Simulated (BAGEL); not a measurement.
**doublet C2H2N2O+ at 4 levels**

We compute a comparison of 4 runs (UHF/3-21G, ROHF/6-31G*, ROHF/def2-SVP, UHF/def2-SVP) of doublet C2H2N2O+. 

The calculation is run with BAGEL 1.2.2.

## (1) Starting point

C2H2N2O+ has 7 atoms, charge +1, and is taken as a doublet. As SMILES of the parent species, `c1ncon1`. The coordinates come from a GFN2-xTB relaxation. That shape belongs to the parent species and isn't relaxed for this state.

Bond lengths: C1–N2 1.360 Å, N2–C3 1.294 Å, C3–O4 1.329 Å, C1–N5 1.298 Å, O4–N5 1.356 Å, C1–H6 1.069 Å, C3–H7 1.071 Å. Angles: C1–N2–C3 102.3°, N2–C1–N5 113.3°, N2–C3–O4 113.0°, C3–O4–N5 106.5°, C1–N5–O4 104.9°, N2–C1–H6 123.5°, N5–C1–H6 123.2°, N2–C3–H7 127.3°, O4–C3–H7 119.7°.

## (2) The energy at UHF/3-21G (density fitting with qzvpp-jkfit) (run 1)

Contents of input.json:

```json
{ "bagel": [

{
  "title": "molecule",
  "basis": "3-21g",
  "df_basis": "qzvpp-jkfit",
  "angstrom": "true",
  "geometry": [
    { "atom": "C", "xyz": [      -0.669300,       0.798840,       0.101020 ] },
    { "atom": "N", "xyz": [       0.334670,       0.313470,       0.879740 ] },
    { "atom": "C", "xyz": [       0.766100,      -0.686540,       0.181370 ] },
    { "atom": "O", "xyz": [       0.103640,      -0.846730,      -0.959140 ] },
    { "atom": "N", "xyz": [      -0.833900,       0.131600,      -1.000400 ] },
    { "atom": "H", "xyz": [      -1.265580,       1.645520,       0.367410 ] },
    { "atom": "H", "xyz": [       1.564370,      -1.356160,       0.429990 ] }
  ]
},

{
  "title": "uhf",
  "charge": 1,
  "nopen": 1
},

{
  "title": "print",
  "file": "orbitals.molden",
  "orbitals": "true"
}

]}
```

Command:

```sh
$ BAGEL_NUM_THREADS=1 BAGEL input.json > input.out
```

Standard output:

```text
* using 1 threads per process

  ===============================================================
  ===============================================================

  *** Geometry ***

  { "atom" : "C", "xyz" : [     -1.264794,      1.509589,      0.190900 ] },
  { "atom" : "N", "xyz" : [      0.632435,      0.592372,      1.662468 ] },
  { "atom" : "C", "xyz" : [      1.447719,     -1.297373,      0.342740 ] },
  { "atom" : "O", "xyz" : [      0.195851,     -1.600088,     -1.812512 ] },
  { "atom" : "N", "xyz" : [     -1.575843,      0.248688,     -1.890482 ] },
  { "atom" : "H", "xyz" : [     -2.391600,      3.109582,      0.694304 ] },
  { "atom" : "H", "xyz" : [      2.956231,     -2.562771,      0.812563 ] },

  Number of auxiliary basis functions:      417

  Since a DF basis is specified, we compute 2- and 3-index integrals:
    o Being stored without compression. Storage requirement is 0.008 GB

  Number of basis functions:       49
  Number of electrons      :       36

    * METHOD: MOLECULE                             0.12

  *** Open-shell HF ***

  === Nuclear Repulsion ===
   166.3706162646

      * DIIS with orbital gradients will be used.

  === UHF iteration (3-21g) ===
      0       -258.58485152          0.04438601           0.04
      1       -258.68922976          0.02495545           0.04
      2       -258.70864559          0.01551066           0.04
      3       -258.71977992          0.00237154           0.04
      4       -258.72113962          0.00122836           0.04
      5       -258.72180615          0.00073778           0.04
      6       -258.72215002          0.00040832           0.04
      7       -258.72226760          0.00030968           0.04
      8       -258.72236620          0.00025473           0.04
      9       -258.72248955          0.00020523           0.04
     10       -258.72262363          0.00014944           0.04
     11       -258.72273614          0.00012304           0.04
     12       -258.72280877          0.00008646           0.04
     13       -258.72284561          0.00005049           0.04
     14       -258.72285482          0.00002759           0.04
     15       -258.72285795          0.00002433           0.04
     16       -258.72286011          0.00001816           0.04
     17       -258.72286084          0.00001137           0.04
     18       -258.72286128          0.00000624           0.04
     19       -258.72286170          0.00000380           0.04
     20       -258.72286175          0.00000171           0.04
     21       -258.72286177          0.00000110           0.04
     22       -258.72286177          0.00000058           0.04
     23       -258.72286177          0.00000039           0.04
     24       -258.72286177          0.00000023           0.04
     25       -258.72286177          0.00000016           0.04
     26       -258.72286177          0.00000010           0.04
     27       -258.72286177          0.00000008           0.04
     28       -258.72286177          0.00000006           0.04
     29       -258.72286177          0.00000004           0.04
     30       -258.72286177          0.00000003           0.04
     31       -258.72286177          0.00000002           0.04
     32       -258.72286177          0.00000002           0.04
     33       -258.72286177          0.00000001           0.04
     34       -258.72286177          0.00000001           0.04
     35       -258.72286177          0.00000001           0.04
    * SCF iteration converged.

    * S^2 (UHF) is 0.8053

    * Permanent dipole moment:
           (   -0.310173,    -0.118962,    -0.589897) a.u.

    * METHOD: UHF                                  1.51

    * METHOD: PRINT                                0.01

  ===============================================================
```

Run time: 1.8 s. Hardware: 1 thread of Arm Neoverse V1, shared host.

## (3) A single-point energy at ROHF/6-31G(d) (density fitting with qzvpp-jkfit, spherical functions) (run 2)

Contents of input.json:

```json
{ "bagel" : [

{
  "title" : "molecule",
  "basis" : "6-31gs.json",
  "df_basis" : "qzvpp-jkfit",
  "angstrom" : true,
  "geometry" : [
    { "atom" : "C", "xyz" : [      -0.669300,       0.798840,       0.101020 ] },
    { "atom" : "N", "xyz" : [       0.334670,       0.313470,       0.879740 ] },
    { "atom" : "C", "xyz" : [       0.766100,      -0.686540,       0.181370 ] },
    { "atom" : "O", "xyz" : [       0.103640,      -0.846730,      -0.959140 ] },
    { "atom" : "N", "xyz" : [      -0.833900,       0.131600,      -1.000400 ] },
    { "atom" : "H", "xyz" : [      -1.265580,       1.645520,       0.367410 ] },
    { "atom" : "H", "xyz" : [       1.564370,      -1.356160,       0.429990 ] }
  ]
},

{
  "title" : "rohf",
  "charge" : 1,
  "nopen" : 1
},

{
  "title" : "print",
  "file" : "orbitals.molden",
  "orbitals" : true
}

]}
```

The basis set 6-31G* is read from a file made from the Basis Set Exchange's data (not shown).

Command:

```sh
$ BAGEL_NUM_THREADS=1 BAGEL input.json > input.out
```

Standard output:

```text
* using 1 threads per process

  ===============================================================
  ===============================================================

  *** Geometry ***

  { "atom" : "C", "xyz" : [     -1.264794,      1.509589,      0.190900 ] },
  { "atom" : "N", "xyz" : [      0.632435,      0.592372,      1.662468 ] },
  { "atom" : "C", "xyz" : [      1.447719,     -1.297373,      0.342740 ] },
  { "atom" : "O", "xyz" : [      0.195851,     -1.600088,     -1.812512 ] },
  { "atom" : "N", "xyz" : [     -1.575843,      0.248688,     -1.890482 ] },
  { "atom" : "H", "xyz" : [     -2.391600,      3.109582,      0.694304 ] },
  { "atom" : "H", "xyz" : [      2.956231,     -2.562771,      0.812563 ] },

  Number of auxiliary basis functions:      417

  Since a DF basis is specified, we compute 2- and 3-index integrals:
    o Being stored without compression. Storage requirement is 0.018 GB

  Number of basis functions:       74
  Number of electrons      :       36

    * METHOD: MOLECULE                             0.16

  *** Open-shell HF ***

  === Nuclear Repulsion ===
   166.3706162646

      * DIIS with orbital gradients will be used.

  === ROHF iteration (6-31gs.json) ===
      0       -260.07228341          0.03819920           0.07
      1       -260.19290348          0.01981468           0.07
      2       -260.21704126          0.01157090           0.07
      3       -260.22953537          0.00187468           0.07
      4       -260.23049670          0.00095538           0.07
      5       -260.23098568          0.00054546           0.07
      6       -260.23118106          0.00019184           0.07
      7       -260.23132938          0.00010677           0.07
      8       -260.23136614          0.00005786           0.07
      9       -260.23137426          0.00002115           0.07
     10       -260.23138132          0.00000940           0.07
     11       -260.23138399          0.00000567           0.07
     12       -260.23138316          0.00000242           0.07
     13       -260.23138392          0.00000119           0.06
     14       -260.23138375          0.00000066           0.06
     15       -260.23138375          0.00000033           0.07
     16       -260.23138376          0.00000016           0.06
     17       -260.23138377          0.00000006           0.07
     18       -260.23138378          0.00000005           0.07
     19       -260.23138379          0.00000005           0.07
     20       -260.23138378          0.00000004           0.07
     21       -260.23138379          0.00000002           0.07
     22       -260.23138378          0.00000001           0.07
     23       -260.23138378          0.00000001           0.07
    * SCF iteration converged.

    * S^2 (ROHF) is 0.7500

    * Permanent dipole moment:
           (   -0.101112,    -0.166510,    -0.358629) a.u.

    * METHOD: ROHF                                 1.69

    * METHOD: PRINT                                0.01

  ===============================================================
```

Run time: 2 s. Hardware: 1 thread of Arm Neoverse V1, shared host; peak memory 0.091 GiB.

## (4) The energy at ROHF/def2-SVP (density fitting with qzvpp-jkfit) (run 3)

Contents of calc.json:

```json
{ "bagel": [

{
  "title": "molecule",
  "basis": "svp",
  "df_basis": "qzvpp-jkfit",
  "angstrom": "true",
  "geometry": [
    { "atom": "C", "xyz": [   -0.669300,    0.798840,    0.101020 ] },
    { "atom": "N", "xyz": [    0.334670,    0.313470,    0.879740 ] },
    { "atom": "C", "xyz": [    0.766100,   -0.686540,    0.181370 ] },
    { "atom": "O", "xyz": [    0.103640,   -0.846730,   -0.959140 ] },
    { "atom": "N", "xyz": [   -0.833900,    0.131600,   -1.000400 ] },
    { "atom": "H", "xyz": [   -1.265580,    1.645520,    0.367410 ] },
    { "atom": "H", "xyz": [    1.564370,   -1.356160,    0.429990 ] }
  ]
},
{ "title": "rohf", "charge": 1, "nopen": 1 },
{ "title": "print", "file": "orbitals.molden", "orbitals": "true" }

]}
```

Command:

```sh
$ BAGEL_NUM_THREADS=1 BAGEL calc.json > calc.out
```

Standard output:

```text
* using 1 threads per process

  ===============================================================
  ===============================================================

  *** Geometry ***

  { "atom" : "C", "xyz" : [     -1.264794,      1.509589,      0.190900 ] },
  { "atom" : "N", "xyz" : [      0.632435,      0.592372,      1.662468 ] },
  { "atom" : "C", "xyz" : [      1.447719,     -1.297373,      0.342740 ] },
  { "atom" : "O", "xyz" : [      0.195851,     -1.600088,     -1.812512 ] },
  { "atom" : "N", "xyz" : [     -1.575843,      0.248688,     -1.890482 ] },
  { "atom" : "H", "xyz" : [     -2.391600,      3.109582,      0.694304 ] },
  { "atom" : "H", "xyz" : [      2.956231,     -2.562771,      0.812563 ] },

  Number of auxiliary basis functions:      417

  Since a DF basis is specified, we compute 2- and 3-index integrals:
    o Being stored without compression. Storage requirement is 0.021 GB

  Number of basis functions:       80
  Number of electrons      :       36

    * METHOD: MOLECULE                             0.16

  *** Open-shell HF ***

  === Nuclear Repulsion ===
   166.3706162646

      * DIIS with orbital gradients will be used.

  === ROHF iteration (svp) ===
      0       -259.88565381          0.03121570           0.07
      1       -259.98724694          0.01529902           0.07
      2       -260.00574551          0.00917514           0.07
      3       -260.01605268          0.00172462           0.07
      4       -260.01712453          0.00085826           0.07
      5       -260.01766934          0.00052448           0.07
      6       -260.01789322          0.00017824           0.07
      7       -260.01806357          0.00009170           0.07
      8       -260.01810863          0.00004370           0.07
      9       -260.01811891          0.00001915           0.07
     10       -260.01812250          0.00000807           0.07
     11       -260.01812576          0.00000477           0.07
     12       -260.01812478          0.00000202           0.07
     13       -260.01812544          0.00000108           0.07
     14       -260.01812532          0.00000050           0.07
     15       -260.01812535          0.00000024           0.07
     16       -260.01812537          0.00000007           0.07
     17       -260.01812539          0.00000005           0.07
     18       -260.01812539          0.00000004           0.07
     19       -260.01812539          0.00000004           0.07
     20       -260.01812539          0.00000003           0.07
     21       -260.01812539          0.00000002           0.07
     22       -260.01812539          0.00000001           0.07
    * SCF iteration converged.

    * S^2 (ROHF) is 0.7500

    * Permanent dipole moment:
           (   -0.099830,    -0.179624,    -0.373834) a.u.

    * METHOD: ROHF                                 1.78

    * METHOD: PRINT                                0.02

  ===============================================================
```

Wall time 2.1 s (1 thread of Arm Neoverse V1, shared host); peak memory 0.097 GiB.

## (5) A single-point energy at UHF/def2-SVP (density fitting with qzvpp-jkfit) (run 4)

input.json: that of step 3 with these lines changed.

```diff
@@ -4,3 +4,3 @@
   "title" : "molecule",
-  "basis" : "6-31gs.json",
+  "basis" : "svp",
   "df_basis" : "qzvpp-jkfit",
@@ -19,3 +19,3 @@
 {
-  "title" : "rohf",
+  "title" : "uhf",
   "charge" : 1,
```

Command:

```sh
$ BAGEL_NUM_THREADS=1 BAGEL input.json > input.out
```

Standard output:

```text
* using 1 threads per process

  ===============================================================
  ===============================================================

  *** Geometry ***

  { "atom" : "C", "xyz" : [     -1.264794,      1.509589,      0.190900 ] },
  { "atom" : "N", "xyz" : [      0.632435,      0.592372,      1.662468 ] },
  { "atom" : "C", "xyz" : [      1.447719,     -1.297373,      0.342740 ] },
  { "atom" : "O", "xyz" : [      0.195851,     -1.600088,     -1.812512 ] },
  { "atom" : "N", "xyz" : [     -1.575843,      0.248688,     -1.890482 ] },
  { "atom" : "H", "xyz" : [     -2.391600,      3.109582,      0.694304 ] },
  { "atom" : "H", "xyz" : [      2.956231,     -2.562771,      0.812563 ] },

  Number of auxiliary basis functions:      417

  Since a DF basis is specified, we compute 2- and 3-index integrals:
    o Being stored without compression. Storage requirement is 0.021 GB

  Number of basis functions:       80
  Number of electrons      :       36

    * METHOD: MOLECULE                             0.16

  *** Open-shell HF ***

  === Nuclear Repulsion ===
   166.3706162646

      * DIIS with orbital gradients will be used.

  === UHF iteration (svp) ===
      0       -259.88565381          0.03121570           0.07
      1       -259.99221057          0.01527579           0.07
      2       -260.01215324          0.00899910           0.07
      3       -260.02211872          0.00162193           0.07
      4       -260.02357527          0.00072229           0.07
      5       -260.02403185          0.00044364           0.07
      6       -260.02431964          0.00019339           0.07
      7       -260.02438017          0.00014926           0.07
      8       -260.02441979          0.00011500           0.07
      9       -260.02446753          0.00009154           0.07
     10       -260.02451442          0.00006170           0.07
     11       -260.02454537          0.00004990           0.07
     12       -260.02457146          0.00002968           0.07
     13       -260.02457920          0.00001396           0.07
     14       -260.02457948          0.00000675           0.07
     15       -260.02457998          0.00000507           0.07
     16       -260.02458028          0.00000254           0.07
     17       -260.02458040          0.00000125           0.07
     18       -260.02458041          0.00000055           0.07
     19       -260.02458041          0.00000055           0.07
     20       -260.02458042          0.00000036           0.07
     21       -260.02458042          0.00000017           0.07
     22       -260.02458042          0.00000009           0.07
     23       -260.02458042          0.00000005           0.08
     24       -260.02458042          0.00000003           0.08
     25       -260.02458042          0.00000002           0.07
     26       -260.02458042          0.00000002           0.07
     27       -260.02458042          0.00000001           0.07
    * SCF iteration converged.

    * S^2 (UHF) is 0.7873

    * Permanent dipole moment:
           (   -0.192060,    -0.132069,    -0.441360) a.u.

    * METHOD: UHF                                  2.17

    * METHOD: PRINT                                0.02

  ===============================================================
```

Run time: 2.5 s. Hardware: 1 thread of Arm Neoverse V1, shared host; peak memory 0.097 GiB.

## (6) All runs side by side

| run | level | energy (Eh) | ⟨S²⟩ | wall time |
| --- | --- | --- | --- | --- |
| 1 | UHF/3-21G (density fitting with qzvpp-jkfit) | -258.722862 | 0.805 | 1.8 s |
| 2 | ROHF/6-31G* (density fitting with qzvpp-jkfit, spherical functions) | -260.231384 | 0.750 | 2 s |
| 3 | ROHF/def2-SVP (density fitting with qzvpp-jkfit) | -260.018125 | 0.750 | 2.1 s |
| 4 | UHF/def2-SVP (density fitting with qzvpp-jkfit) | -260.024580 | 0.787 | 2.5 s |

## (7) What came out

```
           quantity          value
run 4: total energy  -260.02458 Eh
        run 4: ⟨S²⟩          0.787
```

What this shows: Over the runs the total energy spans 41.049 eV. All runs together took 8.3 s, the longest 2.5 s.
